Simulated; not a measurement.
in.yaml

```yaml
crystal:
  periodic: [false, false, false]
  atoms:
    - {symbol: B, position_ang: [-0.117167, 0.002894, 0.094835]}
    - {symbol: H, position_ang: [0.309143, 0.541972, -0.986104]}
    - {symbol: H, position_ang: [0.607212, 0.002838, 1.034405]}
    - {symbol: H, position_ang: [0.340362, -0.575845, -1.065490]}
basis:
  gaussian: {orbitals: "6-31++G**"}
correlation: {active_space: {window: {electrons: 4, orbitals: 4}}}
magnetization: {spin_polarized: true, initial_magnetization: 2}
```

```sh
$ dft run in.yaml --threads 1 --pin off --events-out ev --progress --plain --max-ram 2393MiB
```

Q: How does this run end?

A: Refused. The input was made wrong on purpose (active space on unrestricted orbitals), so the run isn't a sound calculation of what was asked.
```
Error: invalid value for `correlation.active_space`: it starts from restricted Hartree–Fock orbitals; set hamiltonian.xc: hf without magnetization.spin_polarized
```

Run time: the run behind this (4 atoms in its input) lasted 0.03 s of wall time on one thread of Arm Neoverse V2. The host was shared with other jobs. The program was a development build.
